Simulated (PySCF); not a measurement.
PySCF input:

```python
from pyscf import gto, scf, dft

mol = gto.M(
    atom='''
    O    -0.00000000   -0.00000000   -0.10780208
    H     0.00000000    0.00000000    0.86241660
    ''',
    basis='def2-tzvpd',
    charge=-1,
    spin=0,
    verbose=4,
)

mf = dft.RKS(mol, xc='tpss').density_fit(auxbasis='def2-universal-jkfit')
mf.grids.level = 3
mf.conv_tol = 1e-9
mf.max_cycle = 100
mf.max_memory = 1500
mf.kernel()
if not mf.converged:
    mf = mf.newton()
    mf.kernel(mf.make_rdm1())
mf.analyze()
```

Question: Predict the final energy.

Answer: -75.83846 Eh (TPSS/def2-TZVPD).
